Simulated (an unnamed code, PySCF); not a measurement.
Reaction (SMILES): CSC [methylsulfanylmethane] + S (H2S) → 2 CS (CH4S) [methanethiol]
Each molecule is optimised on its own at B3LYP-D3(BJ)/def2-TZVP (unnamed code).
Geometry of the first species:
```
S
C 1 1.8112
H 2 1.0891 1 107.16
H 2 1.0906 3 108.89 1 120.22
H 2 1.0906 3 108.89 4 119.56
C 1 1.8112 2 99.32 3 180.00
H 6 1.0891 1 107.16 2 -180.00
H 6 1.0906 7 108.89 1 -120.22
H 6 1.0906 7 108.89 8 -119.56
```
Charge 0, spin multiplicity 1.

Quantity: bond separation energy (enthalpy at 298 K, with B3LYP-D3(BJ) rigid-rotor harmonic-oscillator terms from PySCF), in kcal/mol. Correlated levels leave the core frozen unless marked. Spin-orbit coupling is left out. Non-relativistic. CBS(X,Y): correlation extrapolated as X^-3; Hartree-Fock from the larger set. [CCSD(T)-MP2]/basis is that difference in the basis named.

From measured enthalpies of formation at 298 K: 2.8 kcal/mol (CSC -8.9, G2/97 table; CS (CH4S) -5.5, G2/97 table; S (H2S) -4.9, G2/97 table). It holds spin-orbit effects, which the calculations lack, and core correlation, which the frozen-core levels lack. This is an older compilation, not checked against later work.

```
level                                                                             program  bond separation energy (kcal/mol)  error against measurement
-------------------------------------------------------------------------  --------------  ---------------------------------  -------------------------
revPBE-D3(BJ)/def2-TZVPD                                                  unnamed + dftd3                                3.0                        0.2
revPBE/def2-TZVPD                                                                 unnamed                                2.3                       -0.5
PBE0-D4/def2-TZVPD                                                        unnamed + dftd4                                3.0                        0.2
PBE-QIDH/def2-TZVPD                                                               unnamed                                3.0                        0.2
MP2/STO-3G                                                                        unnamed                                2.9                        0.1
MP2/6-31G*                                                                        unnamed                                3.1                        0.3
SCS-MP2/6-31G*                                                                    unnamed                                2.8                        0.0
CCSD/6-31G*                                                                       unnamed                                2.7                       -0.1
CCSD(T)/aug-cc-pV(D+d)Z                                                           unnamed                                3.1                        0.3
RI-MP2/CBS(aug-cc-pV(T+d)Z,aug-cc-pV(Q+d)Z)+[CCSD(T)-MP2]/aug-cc-pV(T+d)Z         unnamed                                3.1                        0.3
```
